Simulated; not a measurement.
## HCAl, singlet: bend scan

Starting geometry (PBE0/def2-TZVP stationary point for this spin, not checked as a minimum):

```yaml
atoms:
  - { symbol: Al, position_ang: [0.0000, 0.0337, 0.6210] }
  - { symbol: C, position_ang: [0.0000, -0.1249, -1.2226] }
  - { symbol: H, position_ang: [0.0000, 0.5868, -2.0559] }
```

From there the angle named below is changed in its plane at fixed bond lengths, both arms turning rigidly about the middle atom; atoms are numbered as listed. Energies are in kJ/mol, counted from the starting geometry at the same level.

Basis 6-31G. Only valence electrons are correlated (noble-gas cores frozen). R marks a restricted (for open shells ROHF) determinant. Active spaces: valence = (8e, 9o) chosen from the atoms' valence shells.

Coupled cluster chose its determinant by trial CCSD, here up to 0.21 eV above the lowest Hartree–Fock solution of its kind. The determinant at some points fills πx and πy unequally, so it is a mixture of Σ and Δ, which weighs on every level built on one determinant. Runs in a small pair space aren't shown, since their orbitals change along the scan. A value is left out where its run failed or describes another state than the reference as far as symmetry and spin tell, or, spin-broken singlets apart, can't be checked.

Full CI is exact within this basis and frozen core; it isn't the basis-set limit.

| angle Al1-C2-H3 (°) | full CI | unpaired electrons (full CI) | error RCCSD | error RCCSD(T) | error RCCSDTQ | error NEVPT2 (valence space) | error NEVPT4(SD) (valence space) | error MRCISD (valence space) |
| --- | --- | --- | --- | --- | --- | --- | --- | --- |
| 70.6 | 84.9 | 0.64 | 1.8 | -1.4 | 0.2 | -2.6 | -2.3 | -2.1 |
| 88.8 | 39.0 | 0.68 | 1.3 | -1.7 | 0.2 | -3.0 | -2.5 | -2.1 |
| 102.8 | 17.0 | 0.72 | 1.1 | -1.5 | 0.1 | -2.7 | -2.2 | -1.8 |
| 119.4 | 2.1 | 0.78 | 0.7 | -0.8 | 0.1 | -1.4 | -1.1 | -0.9 |
| 134.6 | 0.0 | 0.84 | 0.0 | 0.0 | 0.0 | 0.0 | 0.0 | 0.0 |
| 142.4 | 3.2 | 0.89 | -0.7 | 0.2 | 0.0 | 0.5 | 0.4 | 0.4 |
| 160.6 | 20.9 | 1.12 | -2.8 | -0.4 | -0.1 | – | – | – |
| 180.0 | 46.7 | 2.31 | – | – | – | -4.2 | -2.3 | -2.4 |

Unpaired electrons are Σ n²(2−n)² over natural occupations. Errors are those of relative energies. In total energy the starting point itself misses full CI by: RCCSD 35.0, RCCSD(T) 5.5, RCCSDTQ 0.3, NEVPT2 (valence space) 27.2, NEVPT4(SD) (valence space) 6.7, MRCISD (valence space) 5.9 kJ/mol.

Spread of the error over the points with a reference, to 180.0 ° (largest less smallest): RCCSDTQ 0.4 (7 of 8 points), RCCSD(T) 1.9 (7 of 8 points), MRCISD (valence space) 2.7 (7 of 8 points), NEVPT4(SD) (valence space) 2.9 (7 of 8 points), NEVPT2 (valence space) 4.7 (7 of 8 points), RCCSD 4.7 (7 of 8 points) kJ/mol.

Cost: 198 timed runs behind this (inputs of 3 atoms) took 0.33 to 80 s of wall time each (median 4.4 s), on one thread of Arm Neoverse V1. For example: CCSD(T)/6-31G (16 runs), 0.51 to 4.6 s each; CCSDT(Q)/6-31G (15 runs), 1.4 to 8 s each; PBE0/6-31G (16 runs), 0.45 to 7.5 s each; PBE/6-31G (8 runs), 3.9 to 6 s each; CCSDTQ/6-31G (16 runs), 8.5 to 66 s each. Launch command: `dft run in.yaml --threads 1 --pin off --events-out ev --progress --plain --max-ram 2393MiB`. The times give a sense of scale, and aren't a controlled comparison. The hosts were shared, and the program was a development build.
